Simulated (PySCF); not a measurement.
Constitutional and geometric isomers with formula C3H9N. Isolated molecules, 0 K electronic values unless said otherwise. One relaxed conformer stands for each flexible species; it need not be the lowest. Strings in code marks are SMILES.

Computed with PBE0-D3(BJ)/def2-TZVP run with PySCF. 

```
species                       HOMO (eV)  HOMO–LUMO gap (eV)
----------------------------  ---------  ------------------
`CN(C)C`                          -6.15          (withheld)
`CCNC` (C–C–N–C torsion 64°)      -6.25                7.45
`CCCN`                            -6.76                7.88
`CC(C)N`                          -6.82          (withheld)
```

Some entries are withheld; supply them.


- `CN(C)C`, HOMO–LUMO gap (eV): 7.33
- `CC(C)N`, HOMO–LUMO gap (eV): 7.84
